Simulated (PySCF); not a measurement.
Theory: core-valence-separated Tamm–Dancoff BHandHLYP/aug-pcX-1 (pcseg-1 on H) in PySCF, non-relativistic, gas phase, PBE0-D3(BJ)/def2-SVP geometry. Absolute energies from this functional tend to lie a few eV below measured edges; no shift was applied.

Main lines of an unknown, eV (oscillator strength): C K: 282.3 (0.067), 283.1 (0.044), 283.7 (0.045), 284.0 (0.064), 285.8 (0.009); N K: 396.8 (0.055), 397.3 (0.064), 402.5 (0.009). Listed: the first five lines at most of each edge with a tenth or more of its strongest line's intensity; roots within 0.03 eV on the same or equivalent atoms are summed. Only the lowest roots were sought, and the top ones are left out.

Task: Which candidate gives them?
A. `C/C=C\C#N`
B. `N#CC1CC1`

Result: A. 

- `C/C=C\C#N`: C K: 282.3 (0.067), 283.1 (0.044), 283.7 (0.045), 284.0 (0.064), 285.8 (0.009); N K: 396.8 (0.055), 397.3 (0.064), 402.5 (0.009). First C line listed at 282.3 eV, hole on the alkene CH carbon (1s→π*); first N line listed at 396.8 eV, hole on the nitrile nitrogen (1s→π*).
- `N#CC1CC1`: C K: 284.0 (0.062), 284.2 (0.063), 286.1 (0.065), 286.2 (0.051), 286.6 (0.011); N K: 397.1 (0.064), 397.5 (0.061), 402.5 (0.007). First C line listed at 284.0 eV, hole on the nitrile carbon (1s→π*); first N line listed at 397.1 eV, hole on the nitrile nitrogen (1s→π*).

One conformer each; other structures than these candidates weren't tested.

Of two timed runs behind this (inputs of 10 atoms), the shorter needed 10 s of wall time and the longer 24 s, on one thread (processor not recorded).
